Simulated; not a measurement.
# Molecular dynamics of ClH$_{6}$PSi

Input:

```yaml
crystal:
  periodic: [false, false, false]
  atoms:
    - { symbol: Si, position_ang: [-0.206765, 0.056654, -0.101872] }
    - { symbol: Cl, position_ang: [0.31718, -0.923603, 2.380259] }
    - { symbol: H, position_ang: [0.63349, 1.174844, 0.315444] }
    - { symbol: H, position_ang: [-1.021237, 0.47726, -1.269486] }
    - { symbol: H, position_ang: [0.344475, -1.253481, -0.438862] }
    - { symbol: P, position_ang: [-2.491344, 0.37393, 0.987011] }
    - { symbol: H, position_ang: [-3.084868, -0.735421, 0.351542] }
    - { symbol: H, position_ang: [-2.674985, -0.059536, 2.312437] }
    - { symbol: H, position_ang: [-1.105447, -0.422748, 1.395525] }
basis:
  gaussian: { orbitals: def2-SVP }
hamiltonian:
  xc: hf
md:
  timestep: 0.5
  n_steps: 200
  ensemble: nve
  temperature: 300.0
  initial_velocities: maxwell_boltzmann
  seed: 7371
```

Run as:

```bash
$ dft run input.yaml --threads 1 --pin off --max-ram 2048MiB --backend cpu --events-out ev --progress --plain --runs-dir out
```

It starts at the highest image of a converged band. Of that band: Neighbouring images differ by up to 3.5 eV, so the band resolves the path poorly. A vibrational analysis at the climbing image gives one clearly imaginary mode, 1205i cm⁻¹: a first-order saddle point.

Output, in part (one step line in 7, the closing report, with atoms numbered from 0):

```
md step     0: t =     0.00 fs  T =   300.0 K  F+E_penalty+E_count = -29720.62156572 eV  E_kin = 0.271446 eV  conserved = -29720.35011972 eV  (27 SCF iters)
md step     7: t =     3.50 fs  T =   188.6 K  F+E_penalty+E_count = -29720.51926512 eV  E_kin = 0.170680 eV  conserved = -29720.34858504 eV  (24 SCF iters)
md step    14: t =     7.00 fs  T =   507.8 K  F+E_penalty+E_count = -29720.80862509 eV  E_kin = 0.459484 eV  conserved = -29720.34914097 eV  (22 SCF iters)
md step    21: t =    10.50 fs  T =   490.0 K  F+E_penalty+E_count = -29720.79417397 eV  E_kin = 0.443354 eV  conserved = -29720.35082009 eV  (22 SCF iters)
md step    28: t =    14.00 fs  T =  1274.8 K  F+E_penalty+E_count = -29721.50937741 eV  E_kin = 1.153486 eV  conserved = -29720.35589125 eV  (22 SCF iters)
md step    35: t =    17.50 fs  T =   844.3 K  F+E_penalty+E_count = -29721.11164790 eV  E_kin = 0.763915 eV  conserved = -29720.34773280 eV  (22 SCF iters)
md step    42: t =    21.00 fs  T =  1888.7 K  F+E_penalty+E_count = -29722.06517461 eV  E_kin = 1.708891 eV  conserved = -29720.35628317 eV  (21 SCF iters)
md step    49: t =    24.50 fs  T =  1932.0 K  F+E_penalty+E_count = -29722.10254673 eV  E_kin = 1.748132 eV  conserved = -29720.35441489 eV  (21 SCF iters)
md step    56: t =    28.00 fs  T =  1717.1 K  F+E_penalty+E_count = -29721.90231875 eV  E_kin = 1.553658 eV  conserved = -29720.34866085 eV  (22 SCF iters)
md step    63: t =    31.50 fs  T =  2188.7 K  F+E_penalty+E_count = -29722.33136834 eV  E_kin = 1.980395 eV  conserved = -29720.35097347 eV  (22 SCF iters)
md step    70: t =    35.00 fs  T =  2291.3 K  F+E_penalty+E_count = -29722.41643604 eV  E_kin = 2.073244 eV  conserved = -29720.34319165 eV  (20 SCF iters)
md step    77: t =    38.50 fs  T =  2305.4 K  F+E_penalty+E_count = -29722.43642540 eV  E_kin = 2.086002 eV  conserved = -29720.35042384 eV  (22 SCF iters)
md step    84: t =    42.00 fs  T =  2109.1 K  F+E_penalty+E_count = -29722.25719318 eV  E_kin = 1.908353 eV  conserved = -29720.34884037 eV  (22 SCF iters)
md step    91: t =    45.50 fs  T =  2595.4 K  F+E_penalty+E_count = -29722.70113120 eV  E_kin = 2.348356 eV  conserved = -29720.35277564 eV  (19 SCF iters)
md step    98: t =    49.00 fs  T =  2839.1 K  F+E_penalty+E_count = -29722.92475184 eV  E_kin = 2.568835 eV  conserved = -29720.35591665 eV  (22 SCF iters)
md step   105: t =    52.50 fs  T =  2065.1 K  F+E_penalty+E_count = -29722.21592308 eV  E_kin = 1.868527 eV  conserved = -29720.34739620 eV  (22 SCF iters)
md step   112: t =    56.00 fs  T =  3007.1 K  F+E_penalty+E_count = -29723.07838012 eV  E_kin = 2.720897 eV  conserved = -29720.35748355 eV  (21 SCF iters)
md step   119: t =    59.50 fs  T =  2957.9 K  F+E_penalty+E_count = -29723.03247941 eV  E_kin = 2.676326 eV  conserved = -29720.35615336 eV  (19 SCF iters)
md step   126: t =    63.00 fs  T =  2366.5 K  F+E_penalty+E_count = -29722.48955137 eV  E_kin = 2.141243 eV  conserved = -29720.34830816 eV  (22 SCF iters)
md step   133: t =    66.50 fs  T =  2835.5 K  F+E_penalty+E_count = -29722.91758907 eV  E_kin = 2.565639 eV  conserved = -29720.35195049 eV  (22 SCF iters)
md step   140: t =    70.00 fs  T =  2720.7 K  F+E_penalty+E_count = -29722.80606353 eV  E_kin = 2.461783 eV  conserved = -29720.34428092 eV  (20 SCF iters)
md step   147: t =    73.50 fs  T =  2565.6 K  F+E_penalty+E_count = -29722.67104997 eV  E_kin = 2.321410 eV  conserved = -29720.34963958 eV  (22 SCF iters)
md step   154: t =    77.00 fs  T =  2487.5 K  F+E_penalty+E_count = -29722.59995724 eV  E_kin = 2.250778 eV  conserved = -29720.34917958 eV  (21 SCF iters)
md step   161: t =    80.50 fs  T =  2673.5 K  F+E_penalty+E_count = -29722.76622541 eV  E_kin = 2.419032 eV  conserved = -29720.34719307 eV  (21 SCF iters)
md step   168: t =    84.00 fs  T =  2828.8 K  F+E_penalty+E_count = -29722.91327448 eV  E_kin = 2.559563 eV  conserved = -29720.35371185 eV  (22 SCF iters)
md step   175: t =    87.50 fs  T =  2129.7 K  F+E_penalty+E_count = -29722.27451068 eV  E_kin = 1.926960 eV  conserved = -29720.34755068 eV  (21 SCF iters)
md step   182: t =    91.00 fs  T =  2879.8 K  F+E_penalty+E_count = -29722.96330892 eV  E_kin = 2.605744 eV  conserved = -29720.35756517 eV  (29 SCF iters)
md step   189: t =    94.50 fs  T =  2948.2 K  F+E_penalty+E_count = -29723.02548364 eV  E_kin = 2.667565 eV  conserved = -29720.35791873 eV  (29 SCF iters)
md step   196: t =    98.00 fs  T =  2138.5 K  F+E_penalty+E_count = -29722.28273892 eV  E_kin = 1.934960 eV  conserved = -29720.34777918 eV  (22 SCF iters)
md step   200: t =   100.00 fs  T =  2452.6 K  F+E_penalty+E_count = -29722.56877321 eV  E_kin = 2.219202 eV  conserved = -29720.34957129 eV  (27 SCF iters)
Total energy: -29722.56877321 eV, -1092.2842557347 hartree
Atom 0 at    -0.756580     0.480157    -0.969558 Å, force    -1.125178    -0.132717     0.447556 eV/Å
Atom 1 at     0.944753    -1.475882     3.552691 Å, force    -3.860269     0.546201     1.779605 eV/Å
Atom 2 at     0.281934     1.304022    -0.341275 Å, force     0.290523    -0.115645     0.228066 eV/Å
Atom 3 at    -0.822679     0.923471    -2.384949 Å, force    -0.409450     0.105172     0.120168 eV/Å
Atom 4 at    -0.495914    -0.985646    -1.000496 Å, force     0.291115     0.245370     0.065396 eV/Å
Atom 5 at    -2.712579     0.619837     0.476564 Å, force     2.021263    -0.352865    -0.496212 eV/Å
Atom 6 at    -3.425213    -0.252838    -0.339987 Å, force    -0.411148    -0.368474    -0.236247 eV/Å
Atom 7 at    -2.029319    -0.449755     1.188876 Å, force    -0.635243     0.609804    -0.111927 eV/Å
Atom 8 at    -0.371149    -1.291345     4.172133 Å, force     3.838386    -0.536847    -1.796405 eV/Å
Dipole moment:    -0.191653    -0.086292     0.033887 e Å
```

The run went to its last step. The conserved energy stayed within 0.95 meV per atom of its start (net change 0.061 meV per atom), so the integration is sound. The kinetic energy rose, since the run started high on the potential surface and went downhill. It ends in pieces (ClH + H5PSi), so much of that is their flight and rotation, not heat. A run of 0.1 ps of so small a system gives no equilibrium averages. The orbitals stay closed-shell, which can raise the energy where a bond breaks towards radicals; this wasn't checked here.

Between its relaxed ends the band would form Si1–P6, Cl2–H9 and break Si1–Cl2, P6–H9. These pairs go: Si1–P6 2.55 → 2.44 Å, Cl2–H9 1.80 → 1.47 Å, Si1–Cl2 2.72 → 5.21 Å, P6–H9 1.65 → 4.77 Å. In the last frame they stand as after the step (other bonds may differ from the relaxed reactants and products). It ends as ClH + H5PSi. Pairs count as bonded within 1.25 times the sum of covalent radii (0.12 Å more for H–H).

Last frame:

```xyz
9
Properties=species:S:1:pos:R:3
Si -0.757 0.480 -0.970
Cl 0.945 -1.476 3.553
H 0.282 1.304 -0.341
H -0.823 0.923 -2.385
H -0.496 -0.986 -1.000
P -2.713 0.620 0.477
H -3.425 -0.253 -0.340
H -2.029 -0.450 1.189
H -0.371 -1.291 4.172
```

Time of the run: 3.9 min on 1 thread of Arm Neoverse V2, with other jobs on the host, peak memory 0.15 GiB.
